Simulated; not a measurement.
## A barrier at the coupled-cluster level

Start structure (C3H6O2, closed shell), relaxed at PBE0-D4/def2-TZVP:

H1  (2.141, 0.674, 1.356)
C2  (1.633, 0.717, 0.396)
C3  (0.317, 0.009, 0.494)
O4  (-0.334, 0.037, -0.678)
C5  (-1.601, -0.612, -0.684)
O6  (-0.121, -0.520, 1.479)
H7  (2.248, 0.253, -0.377)
H8  (1.473, 1.757, 0.104)
H9  (-1.493, -1.669, -0.436)
H10  (-1.990, -0.497, -1.694)
H11  (-2.274, -0.150, 0.039)
(Å)

The step: C₃H₆O₂ (COC(C)=O) → C₃H₆O₂ (C=C(O)OC); bonds formed: H1–O6; bonds broken: H1–C2. Program: an electronic-structure code. Basis: def2-TZVPP and def2-QZVPP. Cores are frozen in the correlated methods. Extrapolation: Hartree–Fock as exp(−7.88 √X), correlation as X^−2.97. Energies below are by CCSD(T) at an estimated basis limit (MP2 extrapolated from triple and quadruple zeta, plus CCSD(T) − MP2 in triple zeta).

What are the electronic barrier and the energy of the step, from the start structure to the end structure? (To be estimated.)

Computed: Barrier 3.212 eV; step energy 1.261 eV (uphill); reverse barrier, their difference, 1.951 eV. Barrier and step energy count from the start structure, the reverse barrier from the end structure.

The saddle point: One imaginary mode of 2001i cm⁻¹.
```csv
pair,start (Å),saddle (Å),end (Å)
H1–O6,2.56,1.24,0.96
H1–C2,1.09,1.51,2.44
```

Zero-point energy (harmonic, PBE0-D4): ZPE is 2.446 eV at the start and 2.300 eV at the saddle, so the barrier goes from 3.212 to 3.066 eV.

T1 diagnostic: at most 0.017.

For scale, one of the runs: CCSD(T)/def2-TZVPP, 239 basis functions, launched by `dft run in.yaml --threads 4 --pin off --events-out ev --progress --plain --max-ram 9574MiB`. Hardware: 4 CPU threads of a Oxide Virtual Turin-like, shared host. Wall time 110 s; peak host memory 5 GiB.
